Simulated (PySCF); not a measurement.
# Adiabatic electron affinity: calculation against experiment

Calculations with PySCF, energy level // structure level as listed; zero-point energies from unscaled harmonic frequencies at the structure level, or from GFN2-xTB where marked †. The prefix ma- adds diffuse s and p functions on all atoms but H.

| molecule | level | computed / eV | measured / eV | difference |
| --- | --- | --- | --- | --- |
| `N=O` (HNO) | M06-2X/ma-def2-TZVP // PBE0-D3(BJ)/def2-SVP | 0.43 | 0.34 | 0.09 |
| pyrene, `c1cc2ccc3cccc4ccc(c1)c2c34` (C16H10) | ωB97X-D3(BJ)/ma-def2-SVP // GFN2-xTB† | 0.50 | 0.41 | 0.10 |
| sulfur oxide, `[O][S]` (OS, triplet) | B3LYP-D3(BJ)/ma-def2-TZVP // PBE0-D3(BJ)/ma-def2-SVP | 1.19 | 1.12 | 0.06 |
| `O=C1OC(=O)c2ccccc21` (C8H4O3) | ωB97X-D3(BJ)/ma-def2-SVP // PBE0-D3(BJ)/def2-SVP† | 1.40 | 1.26 | 0.14 |
| phenyl silyl radical, `[SiH2]c1ccccc1` (C6H7Si•, doublet) | ωB97X-D3(BJ)/ma-def2-TZVP // PBE0-D3(BJ)/ma-def2-SVP† | 1.44 | 1.44 | 0.01 |
| `CCC[S]` (C3H7S•, doublet) | ωB97X-D3(BJ)/ma-def2-TZVP // PBE0-D3(BJ)/ma-def2-SVP | 1.91 | 2.00 | -0.09 |
| hse(.), `[SeH]` (SeH•, doublet) | ωB97X-D3(BJ)/ma-def2-TZVP // PBE0-D3(BJ)/ma-def2-SVP | 2.33 | 2.21 | 0.11 |
| phenoxy radical, `[O]c1ccccc1` (C6H5O•, doublet) | ωB97X-D3(BJ)/ma-def2-TZVP // PBE0-D3(BJ)/ma-def2-SVP† | 2.16 | 2.25 | -0.09 |

Measured values: NIST Chemistry WebBook, evaluated or the median of agreeing entries.

**Question.** What do calculation (M06-2X/ma-def2-TZVP // PBE0-D3(BJ)/ma-def2-SVP) and experiment give for methylamidogen, `C[NH]` (CH4N•, doublet)?

**Answer.** Computed 0.38 eV, measured 0.50 eV.

Differences come from unrounded values, so a last digit can differ from that of the printed terms.

Timing: 9 timed runs behind this (inputs of 2 to 26 atoms) took 24 s to 18 min of wall time each (median 9.5 min), on one thread of various Arm Neoverse and Intel Xeon processors. The hosts were shared with other jobs.
